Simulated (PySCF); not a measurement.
# C5H13P: a tour of settings, part 2 of 3

PySCF 2.14.0. Atoms count from 0.

### 4 J couplings: B97-D/6-311+G(2d,p)

Job settings and geometry (Å):

```
{"job": {"kind": "j", "xc": "B97-D", "basis": "6-311+G(2d,p)", "scf": {"level_shift": 0.2}}, "charge": 0, "multiplicity": 1}
C     -2.008056    -1.347449     0.570583
C     -1.613200     0.093419     0.275613
C     -0.152382     0.248589    -0.154665
C      0.137732     1.709732    -0.489981
P      1.000558    -0.324948     1.217486
C      2.622000    -0.174239     0.333338
H     -3.075220    -1.413642     0.770094
H     -1.776470    -1.989461    -0.277598
H     -1.475365    -1.718172     1.444097
H     -1.786085     0.704380     1.165188
H     -2.251837     0.482933    -0.523061
H      0.029515    -0.370119    -1.043228
H     -0.575118     2.077535    -1.226955
H      1.138674     1.829839    -0.898056
H      0.053020     2.325988     0.404109
H      0.860571    -1.689863     0.932160
H      2.547608    -0.504708    -0.701487
H      3.349737    -0.789093     0.859899
H      2.964515     0.858531     0.365330
```

With the program's defaults for keys left out, this is: B97-D/6-311+G(2d,p) indirect spin-spin coupling, non-relativistic, gas phase.

Log:

```text
final grid: 137808 points
cycle   1  E = -539.5788820094  dE =  4.811e-02  |g| = 3.757e-01  |ddm| = 3.658e+00
cycle   2  E = -539.5949705357  dE = -1.609e-02  |g| = 3.160e-01  |ddm| = 9.499e-01
cycle   3  E = -539.6186984917  dE = -2.373e-02  |g| = 5.170e-02  |ddm| = 2.226e-01
cycle   4  E = -539.6194471860  dE = -7.487e-04  |g| = 1.759e-02  |ddm| = 1.118e-01
cycle   5  E = -539.6195212868  dE = -7.410e-05  |g| = 3.717e-03  |ddm| = 4.645e-02
cycle   6  E = -539.6195249502  dE = -3.663e-06  |g| = 1.758e-03  |ddm| = 1.599e-02
cycle   7  E = -539.6195257330  dE = -7.827e-07  |g| = 5.437e-04  |ddm| = 6.177e-03
cycle   8  E = -539.6195258385  dE = -1.055e-07  |g| = 1.250e-04  |ddm| = 3.422e-03
cycle   9  E = -539.6195258473  dE = -8.880e-09  |g| = 5.709e-05  |ddm| = 1.787e-03
cycle  10  E = -539.6195258494  dE = -2.021e-09  |g| = 1.829e-05  |ddm| = 8.595e-04
cycle  11  E = -539.6195258497  dE = -3.665e-10  |g| = 9.112e-06  |ddm| = 4.299e-04
level shift removed, Fock matrix diagonalised once more
converged SCF energy = -539.6195258497

Indirect spin-spin couplings (Hz)
  i      j    bonds     total        FC       PSO       DSO        SD
  0 C    1 C    1     32.990    33.066    -0.268     0.191         -
  0 C    2 C    2     -1.333    -1.144    -0.222     0.033         -
  0 C    3 C    3      5.875     5.942    -0.006    -0.061         -
  0 C    4 P    3      8.972     8.914     0.005     0.026     0.027
  0 C    5 C    4      0.689     0.712     0.024    -0.048         -
  0 C    6 H    1    109.855   107.942     1.256     0.657         -
  0 C    7 H    1    110.654   108.727     1.218     0.710         -
  0 C    8 H    1    110.430   108.526     1.166     0.738         -
  0 C    9 H    2     -4.129    -4.112     0.125    -0.143         -
  0 C   10 H    2     -4.389    -4.335     0.107    -0.161         -
  0 C   11 H    3      2.548     2.515    -0.049     0.082         -
  0 C   12 H    4     -0.188    -0.140     0.155    -0.203         -
  0 C   13 H    4      1.336     1.390     0.246    -0.299         -
  0 C   14 H    4     -0.341    -0.298     0.181    -0.225         -
  0 C   15 H    4      0.981     0.886    -0.194     0.288         -
  1 C    2 C    1     33.699    34.140    -0.702     0.261         -
  1 C    3 C    2     -0.982    -0.772    -0.238     0.029         -
  1 C    4 P    2     20.162    20.646    -0.401     0.034    -0.116
  1 C    5 C    3      3.912     3.978    -0.003    -0.063         -
  1 C    6 H    2     -4.277    -4.267     0.144    -0.153         -
  1 C    7 H    2     -4.937    -4.972     0.159    -0.124         -
  1 C    8 H    2     -4.910    -4.931     0.120    -0.099         -
  1 C    9 H    1    113.163   111.373     0.806     0.984         -
  1 C   10 H    1    112.722   110.896     0.873     0.954         -
  1 C   11 H    2     -3.506    -3.503    -0.012     0.009         -
  1 C   12 H    3      4.055     4.045    -0.109     0.119         -
  1 C   13 H    3     10.187    10.283     0.286    -0.381         -
  1 C   14 H    3      1.803     1.812    -0.080     0.072         -
  1 C   15 H    3     -0.323    -0.312    -0.026     0.015         -
  1 C   16 H    4     -0.411    -0.369     0.122    -0.165         -
  1 C   17 H    4      0.242     0.329     0.215    -0.302         -
  1 C   18 H    4     -0.444    -0.367     0.155    -0.232         -
  2 C    3 C    1     33.412    33.745    -0.566     0.234         -
  2 C    4 P    1    -24.158   -30.347    -1.525     0.247     7.468
  2 C    5 C    2     -1.875    -1.792    -0.110     0.027         -
  2 C    6 H    3     10.572    10.653     0.266    -0.348         -
  2 C    7 H    3      3.725     3.679    -0.111     0.157         -
  2 C    8 H    3      1.459     1.453    -0.069     0.076         -
  2 C    9 H    2     -4.885    -4.939     0.000     0.054         -
  2 C   10 H    2     -4.480    -4.496    -0.014     0.030         -
  2 C   11 H    1    119.355   117.507     0.624     1.224         -
  2 C   12 H    2     -4.598    -4.659     0.098    -0.037         -
  2 C   13 H    2     -4.551    -4.560     0.025    -0.015         -
  2 C   14 H    2     -5.165    -5.229     0.065    -0.001         -
  2 C   15 H    2     -3.880    -3.874    -0.140     0.134         -
  2 C   16 H    3      5.005     4.920    -0.168     0.253         -
  2 C   17 H    3      7.308     7.436     0.219    -0.346         -
  2 C   18 H    3     -0.370    -0.346    -0.012    -0.012         -
  3 C    4 P    2     17.663    18.054    -0.301     0.018    -0.108
  3 C    5 C    3      1.058     1.088    -0.050     0.020         -
  3 C    6 H    4      0.267     0.304     0.233    -0.270         -
  3 C    7 H    4     -0.403    -0.360     0.164    -0.208         -
  3 C    8 H    4     -0.477    -0.415     0.187    -0.249         -
  3 C    9 H    3      2.153     2.157    -0.085     0.082         -
  3 C   10 H    3      3.544     3.543    -0.092     0.093         -
  3 C   11 H    2     -3.290    -3.263     0.034    -0.061         -
  3 C   12 H    1    112.322   110.444     1.139     0.739         -
  3 C   13 H    1    109.403   107.494     1.140     0.769         -
  3 C   14 H    1    110.695   108.809     1.108     0.778         -
  3 C   15 H    3      7.784     7.960     0.224    -0.400         -
  3 C   17 H    4      0.365     0.425     0.232    -0.292         -
  3 C   18 H    4      0.448     0.397    -0.142     0.193         -
  4 P    5 C    1    -26.790   -32.184    -1.332     0.159     6.568
  4 P    7 H    4     -1.122    -1.028     0.130    -0.066    -0.157
  4 P    8 H    4      0.183    -0.088     0.010     0.469    -0.209
  4 P    9 H    3      7.727     7.999    -0.349     0.147    -0.070
  4 P   10 H    3     23.611    23.804     0.244    -0.565     0.128
  4 P   11 H    2     -5.401    -4.021    -0.821    -0.091    -0.467
  4 P   12 H    3     27.257    27.417     0.275    -0.577     0.143
  4 P   13 H    3      2.576     2.436     0.284     0.008    -0.153
  4 P   14 H    3      9.212     9.441    -0.276     0.146    -0.100
  4 P   15 H    1    158.782   154.532     4.515     0.689    -0.954
  4 P   16 H    2     -2.104    -1.323    -0.242    -0.271    -0.268
  4 P   17 H    2      6.343     6.086     0.245    -0.223     0.235
  4 P   18 H    2     11.423    11.223     0.027    -0.215     0.389
  5 C    6 H    5     -0.175    -0.105     0.193    -0.263         -
  5 C    9 H    4     -0.270    -0.182     0.181    -0.269         -
  5 C   10 H    4      0.500     0.572     0.198    -0.270         -
  5 C   11 H    3      2.643     2.601    -0.089     0.131         -
  5 C   12 H    4      0.421     0.460     0.200    -0.239         -
  5 C   13 H    4      0.728     0.627    -0.237     0.338         -
  5 C   14 H    4     -0.249    -0.239     0.054    -0.064         -
  5 C   15 H    2     -4.107    -4.092    -0.012    -0.003         -
  5 C   16 H    1    117.425   115.488     1.198     0.739         -
  5 C   17 H    1    113.082   111.076     1.314     0.692         -
  5 C   18 H    1    114.839   112.854     1.264     0.720         -
  6 H    7 H    2    -13.097   -12.986     2.446    -2.556         -
  6 H    8 H    2    -13.470   -13.393     2.379    -2.456         -
  6 H    9 H    3      2.246     2.287     0.432    -0.473         -
  6 H   10 H    3      3.815     3.831     0.207    -0.222         -
  6 H   11 H    4     -0.522    -0.364     1.129    -1.287         -
  6 H   14 H    5     -0.164    -0.062     0.768    -0.869         -
  7 H    8 H    2    -12.156   -12.118     2.295    -2.333         -
  7 H    9 H    3     10.519    10.896     2.331    -2.708         -
  7 H   10 H    3      2.447     2.500     0.472    -0.526         -
  7 H   13 H    5     -0.228    -0.110     0.734    -0.851         -
  7 H   15 H    5      0.262    -0.105    -0.966     1.333         -
  7 H   18 H    6     -0.173     0.010     0.661    -0.844         -
  8 H    9 H    3      4.207     4.151     0.119    -0.062         -
  8 H   10 H    3     10.849    11.230     2.303    -2.684         -
  8 H   11 H    4     -0.266    -0.214     0.419    -0.471         -
  8 H   13 H    5     -0.300    -0.104     0.931    -1.127         -
  8 H   15 H    5      0.741     0.141    -1.928     2.529         -
  8 H   16 H    6     -0.162    -0.008     0.311    -0.465         -
  8 H   18 H    6     -0.174     0.101     0.671    -0.946         -
  9 H   10 H    2    -12.839   -12.824     1.840    -1.855         -
  9 H   11 H    3      8.487     8.846     2.173    -2.532         -
  9 H   12 H    4     -0.239    -0.231     0.228    -0.236         -
  9 H   13 H    4     -0.380    -0.183     1.266    -1.463         -
  9 H   15 H    4     -0.446    -0.182     0.626    -0.890         -
  9 H   16 H    5     -0.213     0.019     0.847    -1.079         -
  9 H   17 H    5     -0.317    -0.027     0.845    -1.135         -
  9 H   18 H    5     -0.156     0.030     0.514    -0.700         -
 10 H   11 H    3      2.704     2.639     0.119    -0.054         -
 10 H   13 H    4     -0.312    -0.134     1.140    -1.318         -
 10 H   14 H    4     -0.259    -0.224     0.387    -0.422         -
 10 H   15 H    4     -1.164    -0.963     1.030    -1.232         -
 10 H   17 H    5      0.636     0.872     0.989    -1.224         -
 10 H   18 H    5     -0.164     0.000     0.781    -0.946         -
 11 H   12 H    3      2.313     2.291     0.308    -0.287         -
 11 H   13 H    3      3.618     3.526    -0.006     0.098         -
 11 H   14 H    3      9.940    10.288     2.210    -2.559         -
 11 H   15 H    3      4.492     4.186    -0.867     1.173         -
 11 H   16 H    4      0.166    -0.222    -1.684     2.072         -
 11 H   17 H    4     -0.692    -0.473     0.769    -0.988         -
 11 H   18 H    4     -0.235    -0.130     0.452    -0.557         -
 12 H   13 H    2    -13.273   -13.211     2.257    -2.318         -
 12 H   14 H    2    -13.077   -13.025     2.245    -2.297         -
 12 H   15 H    4      1.383     1.718     1.185    -1.520         -
 12 H   17 H    5     -0.328    -0.095     1.150    -1.383         -
 13 H   14 H    2    -12.607   -12.590     2.200    -2.217         -
 13 H   15 H    4     -0.655    -0.204     0.885    -1.335         -
 13 H   16 H    5      0.295     0.033    -1.208     1.470         -
 13 H   18 H    5      0.507     0.107    -1.948     2.349         -
 14 H   15 H    4     -0.509     0.118     1.221    -1.848         -
 14 H   17 H    5     -0.214     0.015     0.874    -1.103         -
 15 H   16 H    3      3.601     3.484    -0.267     0.384         -
 15 H   17 H    3      2.856     2.773    -0.073     0.156         -
 15 H   18 H    3     10.785    11.484     1.782    -2.481         -
 16 H   17 H    2    -12.654   -12.706     2.527    -2.475         -
 16 H   18 H    2    -11.216   -11.284     2.463    -2.395         -
 17 H   18 H    2    -14.174   -14.258     2.481    -2.397         -
```

Wall time 46 s (1 thread of Arm Neoverse V2, shared host); peak memory 0.75 GiB.

This basis has no tight s functions, so the Fermi-contact terms are rough.

Couplings of 1 Hz or more, nine at most for each number of bonds, with means over like pairs (isotopes 13C, 1H, 31P):

```
   pair  bonds  J (Hz)  Fermi contact (Hz)  dihedral (°)
 P4–H15      1   158.8               154.5             –
 C2–H11      1   119.4               117.5             –
 C5–H16      1   115.1               113.1             –
  C1–H9      1   113.2               111.4             –
 C1–H10      1   112.7               110.9             –
 C3–H12      1   110.8               108.9             –
  C0–H6      1   110.3               108.4             –
  C1–C2      1    33.7                34.1             –
  C2–C3      1    33.4                33.7             –
  C1–P4      2    20.2                20.6             –
  C3–P4      2    17.7                18.1             –
H12–H13      2   -13.0               -12.9             –
  H6–H7      2   -12.9               -12.8             –
 H9–H10      2   -12.8               -12.8             –
H16–H17      2   -12.7               -12.7             –
 P4–H11      2    -5.4                -4.0             –
 P4–H16      2     5.2                 5.3             –
  C2–H9      2    -4.9                -4.9             –
 P4–H10      3    23.6                23.8           177
 P4–H12      3    13.0                13.1             –
  C0–P4      3     9.0                 8.9           -62
 H9–H11      3     8.5                 8.8           180
 C3–H15      3     7.8                 8.0          -159
  P4–H9      3     7.7                 8.0            60
  C0–C3      3     5.9                 5.9           177
H15–H16      3     5.7                 5.9             –
 H6–H10      3     5.7                 5.9             –
H10–H15      4    -1.2                -1.0             –
```

The spin-dipole term was solved for some atoms only; pairs without it lack that part.

Joined with the shifts from before (PBE0/pcSseg-1, scaled to CDCl3 for protons on carbon, raw for the others), the couplings predict the line list below for 500 MHz.

¹H NMR δ 3.46 (m, 1H), 1.73 (m, 1H), 1.65 (m, 1H), 1.30 (m, 1H), 1.16 (dd, J = 5.7, 5.2 Hz, 3H), 1.10 (dd, J = 13.0, 5.3 Hz, 3H), 1.06 (t, J = 5.7 Hz, 3H).

(Part 2 of 3 ends here.)
